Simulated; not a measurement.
Results of PBE-D3(BJ) (PAW) for cubic ReO₃.

Settings: plane-wave cutoff 520 eV, 14×14×14 k mesh, Fermi–Dirac smearing 0.05 eV, no spin polarisation, scalar-relativistic PAW data made under PBE.

Pressure at four volumes; x = ln(V/13.344 Å³). One pressure is withheld.

```tsv
V (Å³/atom)	x	P (GPa)
12.543	-0.0619	?
12.810	-0.0408	11.06
13.344	0.0000	-0.01
14.144	0.0582	-12.57
```

Q: Pass a parabola P(x) through the three rows shown, estimate the bulk modulus and its pressure derivative near zero pressure, and predict the withheld pressure.

A: Slopes between the rows: (-0.01 − (11.06))/(0.0000 − (-0.0408)) = -271.32 and (-12.57 − (-0.01))/(0.0582 − (0.0000)) = -215.81 GPa. Their difference over the span 0.0990 is c = 55.51/0.0990 = 560.7 GPa, so P(x) = 11.06 + (-271.32)(x − (-0.0408)) + 560.7 (x − (-0.0408))(x − (0.0000)). At the middle row B = −dP/dx = −[-271.32 + 560.7 × 0.0408] = 248.4 GPa, and B′ = dB/dP = 2c/B = 4.5. At x = -0.0619 the parabola gives 17.52 GPa; the run gives 17.60 GPa. The Birch–Murnaghan fit to the energies at all volumes has B0 = 247 GPa and B′ = 4.6.

Spin–orbit coupling is not included.
